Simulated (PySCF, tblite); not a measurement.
# C2H2ClF: bond homolysis, part 2 of 3

tblite 0.8.0 and PySCF 2.14.0. Atoms count from 0. The steps go on from the part before.

## 15. Harmonic vibrations (C₂H₂F radical): PBE0-D3(BJ)/def2-SVP

The job: settings as JSON, then the geometry in Å.

```
{"job": {"xc": "PBE0", "basis": "def2-SVP", "d3": "d3bj", "grid": 2, "kind": "hessian"}, "charge": 0, "multiplicity": 2}
F     -1.604955     0.643597     0.743145
C     -0.736282    -0.120481     0.069664
C      0.461284     0.277477    -0.289651
H     -1.138856    -1.116466    -0.148058
H      1.130871     1.131299    -0.244567
```

Log:

```text
coarse grid: 4504 points
cycle   1  E = -176.7515974715  dE =  2.548e-01  |g| = 2.872e-01  |ddm| = 1.630e+00
cycle   2  E = -176.7354144656  dE =  1.618e-02  |g| = 3.840e-01  |ddm| = 5.071e-01
cycle   3  E = -176.7827804811  dE = -4.737e-02  |g| = 3.857e-02  |ddm| = 3.046e-01
cycle   4  E = -176.7834330860  dE = -6.526e-04  |g| = 1.651e-02  |ddm| = 4.757e-02
cycle   5  E = -176.7836103140  dE = -1.772e-04  |g| = 1.030e-02  |ddm| = 2.464e-02
cycle   6  E = -176.7837028659  dE = -9.255e-05  |g| = 3.601e-03  |ddm| = 1.338e-02
cycle   7  E = -176.7837406025  dE = -3.774e-05  |g| = 2.025e-03  |ddm| = 1.005e-02
cycle   8  E = -176.7837641553  dE = -2.355e-05  |g| = 5.654e-04  |ddm| = 1.288e-02
cycle   9  E = -176.7837660592  dE = -1.904e-06  |g| = 1.178e-04  |ddm| = 4.281e-03
final grid: 44768 points
cycle  10  E = -176.8084679814  dE = -9.002e-06  |g| = 2.840e-03  |ddm| = 7.136e-03
cycle  11  E = -176.8084662755  dE =  1.706e-06  |g| = 3.749e-03  |ddm| = 5.087e-03
cycle  12  E = -176.8084717203  dE = -5.445e-06  |g| = 4.039e-04  |ddm| = 2.771e-03
cycle  13  E = -176.8084717874  dE = -6.710e-08  |g| = 4.608e-05  |ddm| = 3.855e-04
cycle  14  E = -176.8084717887  dE = -1.282e-09  |g| = 3.595e-05  |ddm| = 7.690e-05
cycle  15  E = -176.8084717896  dE = -8.852e-10  |g| = 1.443e-05  |ddm| = 4.665e-05
cycle  16  E = -176.8084717900  dE = -3.654e-10  |g| = 4.401e-06  |ddm| = 3.382e-05
cycle  17  E = -176.8084717901  dE = -1.046e-10  |g| = 1.775e-06  |ddm| = 2.349e-05
cycle  18  E = -176.8084717901  dE = -1.884e-11  |g| = 6.241e-07  |ddm| = 1.166e-05
converged SCF energy = -176.8084717901

mode    cm-1
  1     433.3
  2     679.0
  3     795.1
  4     891.7
  5    1122.0
  6    1299.5
  7    1710.9
  8    3200.3
  9    3335.1
ZPE 80.551  H(298)-E 91.967  G(298)-E 15.136 kJ/mol  S 257.69 J/(mol K)
```

Wall time 21 s (1 thread of Arm Neoverse V2, shared host); peak memory 0.75 GiB.

Zero-point energy 80.55 kJ/mol (xTB gave 75.48).

## 16. Single point (C2H2F radical): M06-2X/def2-TZVP

Geometry: PBE0-D3(BJ)/def2-SVP.

The job: settings as JSON, then the geometry in Å.

```
{"job": {"kind": "sp", "xc": "M06-2X", "basis": "def2-TZVP", "grid": 3}, "charge": 0, "multiplicity": 2}
F     -1.604955     0.643597     0.743145
C     -0.736282    -0.120481     0.069664
C      0.461284     0.277477    -0.289651
H     -1.138856    -1.116466    -0.148058
H      1.130871     1.131299    -0.244567
```

Log:

```text
coarse grid: 20608 points
cycle   1  E = -177.0998032339  dE =  3.240e-01  |g| = 2.832e-01  |ddm| = 1.207e+00
cycle   2  E = -177.1054379648  dE = -5.635e-03  |g| = 3.116e-01  |ddm| = 3.417e-01
cycle   3  E = -177.1335566192  dE = -2.812e-02  |g| = 3.470e-02  |ddm| = 1.563e-01
cycle   4  E = -177.1343977457  dE = -8.411e-04  |g| = 1.229e-02  |ddm| = 3.986e-02
cycle   5  E = -177.1346147847  dE = -2.170e-04  |g| = 8.658e-03  |ddm| = 2.186e-02
cycle   6  E = -177.1346899709  dE = -7.519e-05  |g| = 3.598e-03  |ddm| = 9.936e-03
cycle   7  E = -177.1347295730  dE = -3.960e-05  |g| = 1.392e-03  |ddm| = 9.114e-03
cycle   8  E = -177.1347389214  dE = -9.348e-06  |g| = 5.148e-04  |ddm| = 5.233e-03
final grid: 62120 points
cycle   9  E = -177.1349893985  dE = -5.162e-06  |g| = 7.190e-04  |ddm| = 9.742e-03
cycle  10  E = -177.1349896422  dE = -2.437e-07  |g| = 6.229e-04  |ddm| = 1.064e-03
cycle  11  E = -177.1349897784  dE = -1.362e-07  |g| = 1.842e-04  |ddm| = 4.016e-04
cycle  12  E = -177.1349898389  dE = -6.048e-08  |g| = 8.449e-05  |ddm| = 3.091e-04
cycle  13  E = -177.1349898580  dE = -1.917e-08  |g| = 5.093e-05  |ddm| = 1.744e-04
cycle  14  E = -177.1349898671  dE = -9.112e-09  |g| = 2.338e-05  |ddm| = 1.675e-04
converged SCF energy = -177.1349898671
```

It took 7.6 s on 1 thread of Arm Neoverse V2, shared host.

## 17. Single point (Cl radical): M06-2X/def2-TZVP

Geometry: atom.

The job: settings as JSON, then the geometry in Å.

```
{"job": {"kind": "sp", "xc": "M06-2X", "basis": "def2-TZVP", "grid": 3}, "charge": 0, "multiplicity": 2}
Cl     0.000000     0.000000     0.000000
```

Log:

```text
coarse grid: 6320 points
cycle   1  E = -460.1278826204  dE = -1.153e-01  |g| = 8.962e-02  |ddm| = 5.193e-01
cycle   2  E = -460.1311619291  dE = -3.279e-03  |g| = 1.880e-02  |ddm| = 6.051e-02
cycle   3  E = -460.1313131066  dE = -1.512e-04  |g| = 6.861e-03  |ddm| = 2.230e-02
cycle   4  E = -460.1313314889  dE = -1.838e-05  |g| = 1.393e-03  |ddm| = 6.132e-03
cycle   5  E = -460.1313326888  dE = -1.200e-06  |g| = 9.013e-05  |ddm| = 2.099e-03
final grid: 18880 points
cycle   6  E = -460.1326119922  dE = -2.189e-06  |g| = 1.070e-03  |ddm| = 3.490e-03
cycle   7  E = -460.1326121976  dE = -2.054e-07  |g| = 5.509e-04  |ddm| = 1.179e-03
cycle   8  E = -460.1326122688  dE = -7.121e-08  |g| = 1.011e-05  |ddm| = 4.321e-04
cycle   9  E = -460.1326122689  dE = -6.298e-11  |g| = 1.067e-06  |ddm| = 1.290e-05
converged SCF energy = -460.1326122689
```

Wall time 0.48 s (1 thread of Arm Neoverse V2, shared host).

## 18. Geometry optimisation with GFN2-xTB

This step treats C₂H₂Cl radical, labelled `[CH]=CCl` (the label fixes atoms and charge, not where charge and spin sit).

The job: settings as JSON, then the geometry in Å.

```
{"job": {"kind": "relax", "xc": "GFN2-xTB", "basis": "xTB"}, "charge": 0, "multiplicity": 2}
C     -0.651100    -0.190900     0.037700
C      0.572500     0.269400    -0.069900
Cl     1.933900    -0.819000    -0.206600
H     -0.956600    -1.225500     0.002800
H      0.820200     1.321800    -0.012000
```

Log:

```text
step      E/eV     max force
  0    -264.26420    1.872
  1    -264.30676    1.487
  2    -264.33156    0.519
  3    -264.33985    0.497
  4    -264.35815    0.279
  5    -264.36089    0.209
  6    -264.36631    0.300
  7    -264.37381    0.376
  8    -264.38261    0.348
  9    -264.38840    0.223
 10    -264.39043    0.171
 11    -264.39136    0.096
 12    -264.39190    0.068
 13    -264.39205    0.028
 14    -264.39210    0.027
 15    -264.39214    0.025
 16    -264.39217    0.015
 17    -264.39218    0.006
```

The steps of the relaxation:

```csv
step,energy from step 0 (eV),largest force (eV/Å)
0,0.0000,1.8717
1,-0.0426,1.4871
2,-0.0674,0.5189
3,-0.0756,0.4974
4,-0.0940,0.2793
5,-0.0967,0.2091
6,-0.1021,0.2996
7,-0.1096,0.3764
8,-0.1184,0.3480
9,-0.1242,0.2228
10,-0.1262,0.1712
11,-0.1272,0.0962
12,-0.1277,0.0682
13,-0.1278,0.0283
14,-0.1279,0.0274
15,-0.1279,0.0249
16,-0.1280,0.0153
17,-0.1280,0.0064
```

Distances of close pairs at the start and the end, largest changes first:

```csv
bond,before (Å),after (Å),change (Å)
C1–Cl2,1.748,1.816,+0.067
C0–C1,1.312,1.270,-0.041
C0–H3,1.079,1.060,-0.019
C1–H4,1.083,1.076,-0.007
```

The final coordinates are the input of the step that follows.

## 19. Harmonic vibrations with GFN2-xTB

The job: settings as JSON, then the geometry in Å.

```
{"job": {"kind": "ir", "xc": "GFN2-xTB", "basis": "xTB"}, "charge": 0, "multiplicity": 2}
C     -0.592264    -0.274170     0.019278
C      0.563945     0.247572    -0.050128
Cl     2.080285    -0.736953    -0.218606
H     -1.156556    -1.171584     0.022996
H      0.823555     1.290888    -0.021581
```

Log:

```text
mode    cm-1     km/mol
  1     294.8      5.64
  2     503.8     17.46
  3     569.9      1.78
  4     663.1    100.94
  5     875.0     49.38
  6    1099.0     13.49
  7    1715.1     35.49
  8    3084.6      1.99
  9    3255.4      2.82
ZPE 72.139  H(298)-E 84.786  G(298)-E 3.230 kJ/mol  S 273.54 J/(mol K)
```

The strongest bands and the atoms that carry them (share of the mass-weighted mode):

```csv
cm⁻¹,km/mol,atoms
295,5.6,"H3 32 %, C0 27 %, Cl2 22 %, C1 18 %"
504,17.5,"C1 69 %, Cl2 25 %"
663,100.9,"H3 60 %, C0 32 %"
875,49.4,"H4 51 %, H3 38 %"
1099,13.5,H4 95 %
1715,35.5,"C0 46 %, C1 45 %"
3085,2.0,H4 92 %
3255,2.8,H3 90 %
```

## 20. Relaxing the molecule at PBE0-D3(BJ)/def2-SVP

This step treats C₂H₂Cl radical, labelled `[CH]=CCl` (the label fixes atoms and charge, not where charge and spin sit).

The job: settings as JSON, then the geometry in Å.

```
{"job": {"xc": "PBE0", "basis": "def2-SVP", "d3": "d3bj", "grid": 1, "kind": "geom"}, "charge": 0, "multiplicity": 2}
C     -0.592264    -0.274170     0.019278
C      0.563945     0.247572    -0.050128
Cl     2.080285    -0.736953    -0.218606
H     -1.156556    -1.171584     0.022996
H      0.823555     1.290888    -0.021581
```

Log:

```text
step   0  E = -537.04998122  max force = 0.051099
step   1  E = -537.04724304  max force = 0.032162
step   2  E = -537.05028985  max force = 0.024447
step   3  E = -537.05224991  max force = 0.016074
step   4  E = -537.05329892  max force = 0.003678
step   5  E = -537.05338383  max force = 0.001204
step   6  E = -537.05339794  max force = 0.000217
optimisation converged
```

It took 8.6 s on 1 thread of Arm Neoverse V2, shared host.

Relaxation path: (the energy doesn't fall at every step)

```csv
step,energy from step 0 (eV),largest force component (eV/Å)
0,0.0000,2.6276
1,0.0745,1.6538
2,-0.0084,1.2571
3,-0.0617,0.8266
4,-0.0903,0.1891
5,-0.0926,0.0619
6,-0.0930,0.0112
```

Close pairs (by a distance rule), those that changed most:

```csv
bond,before (Å),after (Å),change (Å)
C1–Cl2,1.816,1.749,-0.067
C0–C1,1.270,1.308,+0.038
C0–H3,1.060,1.087,+0.027
C1–H4,1.076,1.094,+0.019
```

The final coordinates are the input of the step that follows.

```csv
at the end point,value
point group (found at 0.08 Å tolerance),Cs
"rotational constants (GHz, main isotopes)","58.184, 6.460, 5.815"
dipole moment (D),0.83
⟨S²⟩,0.767
```

## 21. Harmonic vibrations (C₂H₂Cl radical): PBE0-D3(BJ)/def2-SVP

The job: settings as JSON, then the geometry in Å.

```
{"job": {"xc": "PBE0", "basis": "def2-SVP", "d3": "d3bj", "grid": 2, "kind": "hessian"}, "charge": 0, "multiplicity": 2}
C     -0.540559    -0.233451     0.329073
C      0.636127     0.214597    -0.026995
Cl     1.755522    -0.712679    -0.999812
H     -1.179982    -1.107157     0.227812
H      1.023493     1.200587     0.247986
```

Log:

```text
coarse grid: 5040 points
cycle   1  E = -536.9803103581  dE =  2.083e-01  |g| = 1.368e-01  |ddm| = 1.684e+00
cycle   2  E = -536.9896814759  dE = -9.371e-03  |g| = 9.873e-02  |ddm| = 3.426e-01
cycle   3  E = -536.9946038187  dE = -4.922e-03  |g| = 3.643e-02  |ddm| = 1.643e-01
cycle   4  E = -536.9953361219  dE = -7.323e-04  |g| = 1.644e-02  |ddm| = 4.755e-02
cycle   5  E = -536.9955482758  dE = -2.122e-04  |g| = 7.710e-03  |ddm| = 2.729e-02
cycle   6  E = -536.9956163846  dE = -6.811e-05  |g| = 3.647e-03  |ddm| = 1.252e-02
cycle   7  E = -536.9956620360  dE = -4.565e-05  |g| = 1.792e-03  |ddm| = 1.322e-02
cycle   8  E = -536.9956803636  dE = -1.833e-05  |g| = 6.112e-04  |ddm| = 1.163e-02
cycle   9  E = -536.9956819360  dE = -1.572e-06  |g| = 1.808e-04  |ddm| = 3.658e-03
final grid: 44912 points
cycle  10  E = -537.0533937715  dE = -7.506e-06  |g| = 2.226e-03  |ddm| = 7.637e-03
cycle  11  E = -537.0533932522  dE =  5.192e-07  |g| = 2.504e-03  |ddm| = 4.559e-03
cycle  12  E = -537.0533965025  dE = -3.250e-06  |g| = 5.279e-04  |ddm| = 2.566e-03
cycle  13  E = -537.0533966438  dE = -1.414e-07  |g| = 1.032e-04  |ddm| = 5.689e-04
cycle  14  E = -537.0533966507  dE = -6.934e-09  |g| = 3.940e-05  |ddm| = 1.635e-04
cycle  15  E = -537.0533966530  dE = -2.218e-09  |g| = 1.314e-05  |ddm| = 8.185e-05
cycle  16  E = -537.0533966536  dE = -6.620e-10  |g| = 7.162e-06  |ddm| = 4.907e-05
cycle  17  E = -537.0533966539  dE = -2.641e-10  |g| = 3.301e-06  |ddm| = 3.787e-05
cycle  18  E = -537.0533966539  dE = -5.923e-11  |g| = 9.435e-07  |ddm| = 2.193e-05
converged SCF energy = -537.0533966539

mode    cm-1
  1     351.9
  2     676.1
  3     709.2
  4     806.4
  5     842.5
  6    1207.9
  7    1661.1
  8    3211.5
  9    3317.9
ZPE 76.468  H(298)-E 88.362  G(298)-E 8.054 kJ/mol  S 269.35 J/(mol K)
```

It took 26 s on 1 thread of Arm Neoverse V2, shared host; peak memory 0.82 GiB.

Zero-point energy 76.47 kJ/mol (xTB gave 72.14).

## 22. Single point (F radical): M06-2X/def2-TZVP

Geometry: atom.

The job: settings as JSON, then the geometry in Å.

```
{"job": {"kind": "sp", "xc": "M06-2X", "basis": "def2-TZVP", "grid": 3}, "charge": 0, "multiplicity": 2}
F      0.000000     0.000000     0.000000
```

Log:

```text
coarse grid: 5304 points
cycle   1  E = -99.7281327688  dE = -1.695e-01  |g| = 1.342e-01  |ddm| = 4.739e-01
cycle   2  E = -99.7322647407  dE = -4.132e-03  |g| = 6.370e-02  |ddm| = 6.877e-02
cycle   3  E = -99.7332148901  dE = -9.501e-04  |g| = 1.932e-02  |ddm| = 3.113e-02
cycle   4  E = -99.7333342605  dE = -1.194e-04  |g| = 2.374e-03  |ddm| = 9.110e-03
cycle   5  E = -99.7333384930  dE = -4.232e-06  |g| = 3.445e-04  |ddm| = 2.480e-03
final grid: 14264 points
cycle   6  E = -99.7337317344  dE = -1.026e-06  |g| = 4.039e-04  |ddm| = 9.940e-04
cycle   7  E = -99.7337319991  dE = -2.646e-07  |g| = 2.618e-04  |ddm| = 4.357e-04
cycle   8  E = -99.7337322459  dE = -2.469e-07  |g| = 2.397e-04  |ddm| = 4.545e-04
cycle   9  E = -99.7337324274  dE = -1.815e-07  |g| = 2.264e-04  |ddm| = 3.348e-04
cycle  10  E = -99.7337325572  dE = -1.297e-07  |g| = 2.266e-04  |ddm| = 2.399e-04
cycle  11  E = -99.7337305167  dE =  2.040e-06  |g| = 2.252e-04  |ddm| = 3.786e-03
cycle  12  E = -99.7337290522  dE =  1.465e-06  |g| = 2.244e-04  |ddm| = 2.744e-03
cycle  13  E = -99.7337273573  dE =  1.695e-06  |g| = 2.480e-04  |ddm| = 3.399e-03
cycle  14  E = -99.7337280277  dE = -6.704e-07  |g| = 2.879e-04  |ddm| = 1.288e-03
cycle  15  E = -99.7337293951  dE = -1.367e-06  |g| = 5.646e-04  |ddm| = 7.052e-03
cycle  16  E = -99.7337305193  dE = -1.124e-06  |g| = 3.459e-04  |ddm| = 5.627e-03
cycle  17  E = -99.7337332404  dE = -2.721e-06  |g| = 5.319e-04  |ddm| = 3.002e-02
cycle  18  E = -99.7337333039  dE = -6.357e-08  |g| = 7.222e-04  |ddm| = 3.493e-03
cycle  19  E = -99.7337330849  dE =  2.190e-07  |g| = 8.008e-04  |ddm| = 6.414e-03
cycle  20  E = -99.7337333057  dE = -2.208e-07  |g| = 4.631e-04  |ddm| = 3.318e-03
cycle  21  E = -99.7337333680  dE = -6.231e-08  |g| = 1.455e-04  |ddm| = 6.035e-04
cycle  22  E = -99.7337334065  dE = -3.846e-08  |g| = 8.637e-06  |ddm| = 2.577e-03
cycle  23  E = -99.7337334027  dE =  3.776e-09  |g| = 8.627e-06  |ddm| = 4.066e-04
converged SCF energy = -99.7337334027
```

It took 0.79 s on 1 thread of Arm Neoverse V2, shared host.

## 23. Single point (C₂H₂Cl radical): M06-2X/def2-TZVP

Geometry: PBE0-D3(BJ)/def2-SVP.

The job: settings as JSON, then the geometry in Å.

```
{"job": {"kind": "sp", "xc": "M06-2X", "basis": "def2-TZVP", "grid": 3}, "charge": 0, "multiplicity": 2}
C     -0.540559    -0.233451     0.329073
C      0.636127     0.214597    -0.026995
Cl     1.755522    -0.712679    -0.999812
H     -1.179982    -1.107157     0.227812
H      1.023493     1.200587     0.247986
```

Log:

```text
coarse grid: 21624 points
cycle   1  E = -537.4654490549  dE =  2.964e-01  |g| = 1.701e-01  |ddm| = 1.223e+00
cycle   2  E = -537.4795944046  dE = -1.415e-02  |g| = 1.313e-01  |ddm| = 3.055e-01
cycle   3  E = -537.4882622290  dE = -8.668e-03  |g| = 3.809e-02  |ddm| = 1.230e-01
cycle   4  E = -537.4894125749  dE = -1.150e-03  |g| = 1.619e-02  |ddm| = 4.396e-02
cycle   5  E = -537.4896912477  dE = -2.787e-04  |g| = 9.886e-03  |ddm| = 2.554e-02
cycle   6  E = -537.4898139750  dE = -1.227e-04  |g| = 3.835e-03  |ddm| = 1.400e-02
cycle   7  E = -537.4898496204  dE = -3.565e-05  |g| = 1.727e-03  |ddm| = 8.696e-03
cycle   8  E = -537.4898602918  dE = -1.067e-05  |g| = 7.135e-04  |ddm| = 5.030e-03
cycle   9  E = -537.4898627026  dE = -2.411e-06  |g| = 2.588e-04  |ddm| = 2.885e-03
final grid: 66736 points
cycle  10  E = -537.4910340559  dE = -6.568e-06  |g| = 1.477e-03  |ddm| = 1.076e-02
cycle  11  E = -537.4910343785  dE = -3.226e-07  |g| = 1.069e-03  |ddm| = 1.887e-03
cycle  12  E = -537.4910348233  dE = -4.448e-07  |g| = 2.367e-04  |ddm| = 1.007e-03
cycle  13  E = -537.4910348622  dE = -3.891e-08  |g| = 1.079e-04  |ddm| = 2.292e-04
cycle  14  E = -537.4910348773  dE = -1.504e-08  |g| = 5.490e-05  |ddm| = 1.670e-04
cycle  15  E = -537.4910348816  dE = -4.326e-09  |g| = 2.385e-05  |ddm| = 8.443e-05
converged SCF energy = -537.4910348816
```

It took 9.2 s on 1 thread of Arm Neoverse V2, shared host.

## 24. Relaxing the molecule with GFN2-xTB

This step treats C₂HClF radical, labelled `F/C=[C]/Cl` (the label fixes atoms and charge, not where charge and spin sit).

The job: settings as JSON, then the geometry in Å.

```
{"job": {"kind": "relax", "xc": "GFN2-xTB", "basis": "xTB"}, "charge": 0, "multiplicity": 2}
F     -1.670900     0.647000     0.164700
C     -0.678100    -0.176200     0.019900
C      0.600700     0.253100    -0.043600
Cl     1.914000    -0.796800    -0.230400
H     -0.957400    -1.243900     0.034700
```

Log:

```text
step      E/eV     max force
  0    -379.35600    3.060
  1    -379.43346    2.119
  2    -379.47449    0.578
  3    -379.48405    0.390
  4    -379.49334    0.393
  5    -379.50110    0.361
  6    -379.50920    0.385
  7    -379.51521    0.286
  8    -379.52080    0.325
  9    -379.52636    0.332
 10    -379.53055    0.205
 11    -379.53256    0.136
 12    -379.53318    0.060
 13    -379.53340    0.049
 14    -379.53356    0.037
 15    -379.53366    0.025
 16    -379.53369    0.013
 17    -379.53370    0.008
```

Step by step:

```csv
step,energy from step 0 (eV),largest force (eV/Å)
0,0.0000,3.0602
1,-0.0775,2.1195
2,-0.1185,0.5777
3,-0.1281,0.3900
4,-0.1373,0.3932
5,-0.1451,0.3606
6,-0.1532,0.3852
7,-0.1592,0.2858
8,-0.1648,0.3251
9,-0.1704,0.3317
10,-0.1746,0.2053
11,-0.1766,0.1357
12,-0.1772,0.0600
13,-0.1774,0.0494
14,-0.1776,0.0374
15,-0.1777,0.0251
16,-0.1777,0.0134
17,-0.1777,0.0081
```

Close pairs (by a distance rule), those that changed most:

```csv
bond,before (Å),after (Å),change (Å)
C2–Cl3,1.692,1.638,-0.054
C1–C2,1.350,1.303,-0.048
F0–C1,1.298,1.345,+0.047
C1–H4,1.104,1.092,-0.011
```

The end geometry stands in the next job.

## 25. Harmonic vibrations with GFN2-xTB

The job: settings as JSON, then the geometry in Å.

```
{"job": {"kind": "ir", "xc": "GFN2-xTB", "basis": "xTB"}, "charge": 0, "multiplicity": 2}
F     -1.640449     0.695234     0.164258
C     -0.666534    -0.223253     0.037525
C      0.587595     0.113159    -0.068524
Cl     2.016674    -0.671122    -0.226384
H     -1.088930    -1.230787     0.038416
```

Log:

```text
mode    cm-1     km/mol
  1     200.7      2.70
  2     241.0      0.17
  3     424.9      5.26
  4     631.6      3.06
  5     856.1     26.15
  6    1077.3    204.59
  7    1194.7      8.01
  8    1731.9      6.66
  9    2881.2     11.77
ZPE 55.264  H(298)-E 69.376  G(298)-E -17.806 kJ/mol  S 292.41 J/(mol K)
```

The strongest bands and the atoms that carry them (share of the mass-weighted mode):

```csv
cm⁻¹,km/mol,atoms
201,2.7,"C2 46 %, C1 18 %, F0 16 %, Cl3 13 %"
425,5.3,"F0 47 %, Cl3 35 %, C1 15 %"
632,3.1,"H4 58 %, C1 36 %"
856,26.1,"C2 55 %, C1 23 %, Cl3 18 %"
1077,204.6,"C1 48 %, F0 38 %"
1195,8.0,H4 90 %
1732,6.7,"C2 52 %, C1 46 %"
2881,11.8,H4 93 %
```

## 26. Optimising the geometry at PBE0-D3(BJ)/def2-SVP

This step treats C₂HClF radical, labelled `F/C=[C]/Cl` (the label fixes atoms and charge, not where charge and spin sit).

The job: settings as JSON, then the geometry in Å.

```
{"job": {"xc": "PBE0", "basis": "def2-SVP", "d3": "d3bj", "grid": 1, "kind": "geom"}, "charge": 0, "multiplicity": 2}
F     -1.640449     0.695234     0.164258
C     -0.666534    -0.223253     0.037525
C      0.587595     0.113159    -0.068524
Cl     2.016674    -0.671122    -0.226384
H     -1.088930    -1.230787     0.038416
```

Log:

```text
step   0  E = -636.11919332  max force = 0.030807
step   1  E = -636.12030865  max force = 0.005065
step   2  E = -636.12035158  max force = 0.001234
step   3  E = -636.12035331  max force = 0.000385
optimisation converged
```

Wall time 6.8 s (1 thread of Arm Neoverse V2, shared host).

The steps of the relaxation:

```csv
step,energy from step 0 (eV),largest force component (eV/Å)
0,0.0000,1.5842
1,-0.0303,0.2605
2,-0.0315,0.0635
3,-0.0316,0.0198
```

Distances of close pairs at the start and the end, largest changes first:

```csv
bond,before (Å),after (Å),change (Å)
C2–Cl3,1.638,1.662,+0.024
C1–C2,1.303,1.321,+0.018
F0–C1,1.345,1.328,-0.017
C1–H4,1.092,1.098,+0.005
```

The final coordinates are the input of the step that follows.

```csv
at the end point,value
point group (found at 0.08 Å tolerance),Cs
"rotational constants (GHz, main isotopes)","85.608, 2.414, 2.348"
dipole moment (D),1.52
⟨S²⟩,0.765
```

(Part 2 of 3 ends here.)
